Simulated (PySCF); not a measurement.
**S2F2 (Thio-thionyl fluoride): levels of theory compared**

Wanted: a comparison of 6 runs (HF/3-21G, BHLYP/def2-SVPD, BLYP/def2-SVPD, r2SCAN/def2-SVPD, revPBE/def2-SVPD, wB97M-V/def2-SVPD) of S2F2 (Thio-thionyl fluoride). The job is set up through a Python script.

Program for the calculation: PySCF 2.14.0.

2 further runs of the same task are left out: 2 set aside as unsound or not needed.

## (1) The molecule

S2F2 has 4 atoms, charge 0, and is taken as a singlet. SMILES: `FS(F)=S`. The shape is that of a GFN2-xTB optimisation.

Bond lengths: F1–S2 1.681 Å, S2–F3 1.682 Å, S2–S4 1.873 Å. Angles: F1–S2–F3 90.0°, F1–S2–S4 108.4°, F3–S2–S4 108.4°.

## (2) A single-point energy at HF/3-21G (run 1)

mol.xyz

```xyz
4
F2S2
F      0.766610     0.341640     1.237090
S     -0.514710    -0.073220     0.231030
F      0.333030    -1.428520    -0.291570
S     -0.584940     1.160090    -1.176550
```

job.py

```python
# Thio-thionyl fluoride
from pyscf import gto, scf

mol = gto.Mole()
mol.atom = 'mol.xyz'
mol.basis = '3-21g'
mol.verbose = 4
mol.spin = 0
mol.charge = 0
mol.max_memory = 1860
mol.build()

hf = scf.RHF(mol)
hf.conv_tol = 1e-10
hf.kernel()
if not hf.converged:
    hf = hf.newton().run(hf.mo_coeff, hf.mo_occ)

etot = hf.e_tot
print('E(%s) = %.9f' % ('HF', etot))
```

Launch:

```console
$ OMP_NUM_THREADS=1 python job.py
```

Output:

```text
PySCF version 2.14.0

[... 62 lines left out ...]
converged SCF energy = -988.761010877237
E(HF) = -988.761010877
```

Wall time 2.5 s (1 thread of Intel Xeon at 2.50GHz (Skylake/Cascade Lake), shared host); peak memory 0.1 GiB.

## (3) A single-point energy at BHLYP/def2-SVPD (run 2)

run.py

```python
# Thio-thionyl fluoride
from pyscf import gto, dft

mol = gto.M(
    atom='''
F    0.766610   0.341640   1.237090
S   -0.514710  -0.073220   0.231030
F    0.333030  -1.428520  -0.291570
S   -0.584940   1.160090  -1.176550
''',
    verbose=3,
    basis='def2-svpd',
    max_memory=1860,
)

myscf = dft.RKS(mol)
myscf.xc = 'bhandhlyp'
myscf.grids.level = 5
myscf.conv_tol = 1e-10
myscf.kernel()
if not myscf.converged:
    myscf = myscf.newton().run(myscf.mo_coeff, myscf.mo_occ)

e_tot = myscf.e_tot
print('E = %.10f Eh' % e_tot)
```

Launch:

```console
$ OMP_NUM_THREADS=1 python run.py
```

Output:

```text
converged SCF energy = -995.539984947267
E = -995.5399849473 Eh
```

Wall time 56 s (1 thread of Intel Xeon at 2.50GHz (Skylake/Cascade Lake), shared host); peak memory 0.51 GiB.

Runs 3 to 5 aren't shown in full; the table further down has their settings and results.

## (4) The energy at wB97M-V/def2-SVPD (run 6)

calc.py

```python
# Thio-thionyl fluoride
from pyscf import gto, dft

system = gto.M(
    atom='''
F        0.766610       0.341640       1.237090
S       -0.514710      -0.073220       0.231030
F        0.333030      -1.428520      -0.291570
S       -0.584940       1.160090      -1.176550
''',
    verbose=4,
    max_memory=1860,
    basis='def2-svpd',
)

mf = dft.RKS(system)
mf.xc = 'wb97m-v'
mf.nlcgrids.level = 1
mf.grids.level = 5
mf.conv_tol = 1e-10
mf.kernel()
if not mf.converged:
    mf = mf.newton().run(mf.mo_coeff, mf.mo_occ)

e_final = mf.e_tot
print('E(%s) = %.9f' % ('WB97M-V', e_final))
```

Launch:

```console
$ OMP_NUM_THREADS=1 python calc.py
```

Output:

```text
PySCF version 2.14.0

[... 88 lines left out ...]
converged SCF energy = -995.554317017888
E(WB97M-V) = -995.554317018
```

It took 3.6 min on 1 thread of Intel Xeon at 2.50GHz (Skylake/Cascade Lake), shared host; peak memory 0.56 GiB.

## (5) All runs side by side

```csv
run,level,integration grid,nlc grid,energy (Eh),dipole moment (D),HOMO energy (eV),LUMO energy (eV),wall time
1,HF/3-21G,–,–,-988.761011,2.33,-11.03,0.80,2.5 s
2,BHLYP/def2-SVPD,5,–,-995.539985,1.75,-9.63,-2.06,56 s
3,BLYP/def2-SVPD,5,–,-995.645747,1.58,-7.24,-3.70,55 s
4,r2SCAN/def2-SVPD,5,–,-995.511842,1.48,-7.67,-3.78,77 s
5,revPBE/def2-SVPD,5,–,-995.446209,1.46,-7.36,-3.77,55 s
6,wB97M-V/def2-SVPD,5,1,-995.554317,1.65,-10.71,-0.93,3.6 min
```

## (6) Summary of results

| quantity | value |
| --- | --- |
| run 6: total energy | -995.55432 Eh |
| run 6: dipole moment | 1.65 D |
| run 6: HOMO energy | -10.71 eV |
| run 6: LUMO energy | -0.93 eV |
| run 6: HOMO–LUMO gap | 9.78 eV |

**Reading.** The dipole moment (its size) runs from 1.46 D (revPBE/def2-SVPD) to 2.33 D (HF/3-21G). The two ends differ in method and basis. The HOMO–LUMO gap runs from 3.55 eV (BLYP/def2-SVPD) to 11.83 eV (HF/3-21G). Totals of different functionals can't be ranked against each other. All runs together took 7.6 min, the longest 3.6 min.
